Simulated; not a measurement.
We consider hcp Sc, described by LDA (plane waves, PAW).

Settings: plane-wave cutoff 520 eV, 24×24×12 k mesh (along the axes of the cell as run), Fermi–Dirac smearing of width 0.026 eV, scalar-relativistic PAW data made under PBE.

Computed at the level's own relaxed cell.

Hill averages of the elastic tensor: K = 61.6 GPa, G = 36.4 GPa. Volume 22.534 Å³/atom, mean atomic mass 44.956 u.

Q: Work out the density, the sound velocities of a polycrystal and the elastic Debye temperature, and Pugh's ratio at this level.

A: ρ = 1.66054 × 44.956/22.534 = 3.313 g/cm³. v_l = √[(K + 4G/3)/ρ] = 5.766 km/s and v_t = √(G/ρ) = 3.315 km/s. The mean follows from 3/v_m³ = 1/v_l³ + 2/v_t³: v_m = 3.682 km/s. Θ_D = (ħ/k_B) v_m (6π²/V)^(1/3) = 76.38 K Å s/km × 3.682 × 1.3800 Å⁻¹ = 388 K, counting all atoms of the cell. K/G = 1.69, to be set beside Pugh's rough bound of 1.75 between brittle and ductile metals.
